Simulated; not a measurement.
# NO2 (charge -1): harmonic frequencies at the relaxed geometry

At which frequencies does NO2 (charge -1) vibrate? Wanted for NO2 (charge -1): harmonic frequencies at the relaxed geometry.

Computed with the Python package of the program. Level of theory: r2SCAN/def2-SVP.

## Step 1: Starting point

Bond lengths: O1–N2 1.424 Å, N2–O3 1.424 Å. Angles: O1–N2–O3 108.3°.

No structure file is read: the coordinates are typed or built in the script.

## Step 2: Script

Input file no2_freq.py:

```python
# -*- coding: utf-8 -*-
import itertools

import dft as az
from ase.data import atomic_numbers, covalent_radii
import numpy as np

SETTINGS = {
    "basis": "def2-SVP",
    "xc": "r2scan",
    "charge": -1,
}

GEOMETRY = """
O     1.16220   -0.24230    0.00000
N    -0.01710    0.55570    0.00000
O    -1.14500   -0.31340    0.00000
"""


def main():
    molecule = az.Crystal.molecule()
    for line in GEOMETRY.strip().splitlines():
        symbol, *xyz = line.split()
        molecule = molecule.atom(symbol, [float(v) for v in xyz])

    base = (
        molecule.calculation()
        .basis(gaussian=SETTINGS["basis"])
        .functional(SETTINGS["xc"])
        .charge(SETTINGS["charge"])
    )
    symbols = [site.symbol for site in molecule.cartesian_sites]
    start = np.array([site.position_ang for site in molecule.cartesian_sites], dtype=float)
    report = base.relax(force_tolerance=0.003, max_steps=100).run().report
    end = np.array(report["positions_ang"])

    radius = [covalent_radii[atomic_numbers[s]] for s in symbols]
    span = lambda where, i, j: np.linalg.norm(where[i] - where[j])
    bonded = [(i, j) for i, j in itertools.combinations(range(len(symbols)), 2) if min(span(start, i, j), span(end, i, j)) < 1.2 * (radius[i] + radius[j])]
    print("pair        before    after (A)")
    for i, j in bonded:
        print(f"{symbols[i]}{i}-{symbols[j]}{j}".ljust(10), f"{span(start, i, j):8.4f} {span(end, i, j):8.4f}")

    minimum = az.Crystal.molecule()
    for symbol, place in zip(symbols, end):
        minimum = minimum.atom(symbol, place.tolist())
    vibrating = (
        minimum.calculation()
        .basis(gaussian=SETTINGS["basis"])
        .functional(SETTINGS["xc"])
        .charge(SETTINGS["charge"])
        .phonons(temperatures=(200, 600, 100))
    )
    vib = vibrating.run().report["vibrations"]
    sums = vib["harmonic_sums"]
    modes = [m["omega_inv_cm"] for m in sums["modes_at_gamma"] if m["rigid_motion"] == "no"]
    for number, w in enumerate(modes, start=1):
        print(f"mode {number:2d} {w:9.1f} 1/cm {w / 8065.544 * 1000:8.2f} meV")
    print("imaginary modes:", sum(w < 0 for w in modes), " zero-point energy:", round(sums["zero_point_energy_ev"], 4), "eV")
    print("T (K)   F_vib (eV)   S_vib (meV/K)   C_vib (meV/K)")
    for row in zip(sums["temperatures_k"], sums["vibrational_free_energy_ev"], vib["entropy_ev_per_k"], vib["heat_capacity_ev_per_k"]):
        print(f"{row[0]:6.1f} {row[1]:11.4f} {1000 * row[2]:13.4f} {1000 * row[3]:15.4f}")


if __name__ == "__main__":
    main()
```

## Step 3: The calls as engine input

The engine receives this input (first run):

```yaml
crystal:
  periodic: [false, false, false]
  atoms:
    - { symbol: O, position_ang: [1.1622, -0.2423, 0.0] }
    - { symbol: "N", position_ang: [-0.0171, 0.5557, 0.0] }
    - { symbol: O, position_ang: [-1.145, -0.3134, 0.0] }
basis:
  gaussian:
    orbitals: def2-SVP
hamiltonian:
  xc: r2scan
total_charge: -1.0
relax:
  f_tol: 0.003
  max_steps: 100
```

## Step 4: Running it

The run is started by

```sh
$ python no2_freq.py
```

The program printed:

```text
pair        before    after (A)
O0-N1        1.4239   1.2618
N1-O2        1.4239   1.2618
mode  1     820.7 1/cm   101.76 meV
mode  2    1360.3 1/cm   168.65 meV
mode  3    1387.3 1/cm   172.00 meV
imaginary modes: 0  zero-point energy: 0.2212 eV
T (K)   F_vib (eV)   S_vib (meV/K)   C_vib (meV/K)
 200.0      0.2212        0.0017          0.0091
 300.0      0.2206        0.0103          0.0374
 400.0      0.2189        0.0260          0.0742
 500.0      0.2153        0.0464          0.1090
 600.0      0.2095        0.0689          0.1379
```

Wall time 4.5 s (1 thread of AMD EPYC 9R45 (Zen 5), shared host); peak memory 0.19 GiB.

## Step 5: What changed from run to run

The engine's inputs for the other runs:

Run 2, against run 1:

```diff
@@ -4,3 +4,3 @@
-    - { symbol: O, position_ang: [1.1622, -0.2423, 0.0] }
-    - { symbol: "N", position_ang: [-0.0171, 0.5557, 0.0] }
-    - { symbol: O, position_ang: [-1.145, -0.3134, 0.0] }
+    - { symbol: O, position_ang: [1.0770970566169786, -0.18943871331310239, 5.84555242586559e-13] }
+    - { symbol: "N", position_ang: [-0.013675931370838902, 0.44484158164780707, 1.6199561764303612e-12] }
+    - { symbol: O, position_ang: [-1.0633211252461399, -0.25540286833470477, -2.2045114190169197e-12] }
@@ -13,3 +13,5 @@
-relax:
-  f_tol: 0.003
-  max_steps: 100
+phonons:
+  temperatures:
+    t_min: 200.0
+    t_max: 600.0
+    t_step: 100.0
```

## Step 6: What each run gave

From the records of these 2 runs:

| run | kind of run | energy from run 1 (eV) | SCF cycles in all | CPU time (s) |
| --- | --- | --- | --- | --- |
| 1 | relaxation | 0.0000 | 74 | 2.4 |
| 2 | phonons | 0.0000 | 63 | 1.8 |

## Step 7: Path of the relaxation of run 1

Step by step:

```csv
step,energy from step 1 (eV),largest force component (eV/Å)
1,0.0000,7.9900
2,-0.9363,3.3637
3,-1.0551,3.4850
4,-1.2111,0.2423
5,-1.2113,0.1184
6,-1.2117,0.0015
```

Step 1 is the start.


Before: Bond lengths: O1–N2 1.424 Å, N2–O3 1.424 Å. Angles: O1–N2–O3 108.3°.

After: Bond lengths: O1–N2 1.262 Å, N2–O3 1.262 Å. Angles: O1–N2–O3 116.1°.

## Step 8: Harmonic frequencies

Frequencies (cm⁻¹; negative: imaginary): 821, 1360, 1387.

## Step 9: What came out

| quantity | value |
| --- | --- |
| runs compared | 2 |
| moves of the relaxation of run 1 | 5 |
| energy gained in run 1 | 1.212 eV |
| last largest force component of run 1 | 0.0015 eV/Å |
| highest frequency | 1387 cm⁻¹ |
| imaginary modes | 0 |
| zero-point energy | 0.221 eV |

Run 1: After 5 moves the largest shift is 0.111 Å, of atom 2 (N). All frequencies are real, so the geometry is a minimum. The values are harmonic; measured fundamentals also hold anharmonic shifts, mostly downward for stretches. The frequencies are harmonic and unscaled, in a modest basis. Anions want diffuse functions, which this basis lacks.
